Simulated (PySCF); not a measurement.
Gas-phase reaction: 2 H3SiN(CH3)2 + 3 N → Si2N + C4H6 (cyclic) + 4 NH3

Energies from PySCF, thermal terms from the rigid-rotor harmonic-oscillator model, ideal gas at 1 bar. † marks an energy on the PBE0/def2-TZVP geometry and frequencies; other levels use their own. 6-31G* has spherical d functions here. Open shells (unrestricted): N (multiplicity 4), Si2N (multiplicity 2); the rest are closed-shell singlets. Spin-orbit splitting is ignored; it lowers the true energy and changes the entropy of Si2N. B3LYP is the form with VWN-RPA correlation.

B3LYP/def2-TZVP† gives ΔH°(298 K) = -1024 kJ.

Q: What do B3LYP/6-31G*, M06-2X/def2-TZVP†, BLYP/def2-TZVP† give?

A: B3LYP/6-31G*: -898 kJ; M06-2X/def2-TZVP†: -957 kJ; BLYP/def2-TZVP†: -1127 kJ. For scale, ΔH°(298 K) is -1024 kJ at this level, -983 kJ at ωB97M-V/def2-TZVP†, and runs from -1652 to -898 kJ over the 14 levels computed.
